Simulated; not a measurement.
**GeN, quartet in aug-cc-pVTZ: errors against UCCSDT(Q)**

Geometry: that of the GeN⁻, triplet, kept fixed.

```yaml
atoms:
  - { symbol: Ge, position_ang: [0.0000, 0.0000, 0.0000] }
  - { symbol: N, position_ang: [0.0000, 0.0000, 1.8215] }
```

Basis aug-cc-pVTZ. Only valence electrons are correlated (noble-gas cores and the filled d shells of p-block atoms frozen), which leaves 9 electrons in 90 orbitals. R marks a restricted (for open shells ROHF) determinant, U an unrestricted one. Active spaces: valence = (9e, 8o) chosen from the atoms' valence shells. No spin–orbit coupling is included, and no scalar relativity.

Full CI isn't at hand for all of this; UCCSDT(Q) serves as the reference, and is uncertain by about the last step of the cluster series. The frozen core follows each run's orbitals, which can shift R against U totals by a few meV for light atoms and by up to 0.1 eV past Ca.

```
UHF ⟨S²⟩                          : 3.792
T1 diagnostic (RCCSD)             : 0.0248
largest doubles amplitude (RCCSD) : 0.038
T1 diagnostic (UCCSD)             : 0.0201
```

```csv
level,E − E(UCCSDT(Q)) (meV),share of correlation (%),wall time
UHF,6264,4.62,–
UMP2,1085,83.48,–
UCCSD,263,95.99,–
UCCSD(T),44,99.34,26 s (H100)
UCCSDT,10,99.85,–
```

The correlation energy at UCCSDT(Q), counted from RHF, is -6.567 eV. That run took 40 s on 2 threads of AMD EPYC 7R13 with a shared H100 80 GB, shared host.

Run but not shown, since their state or frozen core can't be matched to the reference's or they repeat it: RHF, RMP2, RCCSD, RCCSD(T), BCCD(T), RCCSDT, RCCSDT(Q), CASSCF (valence space), NEVPT2 (valence space), MRCISD (valence space), MRCISD+Q (valence space).

Times hold each run's SCF and search for its determinant on a shared host, so for small cases they say little of a method's own cost.
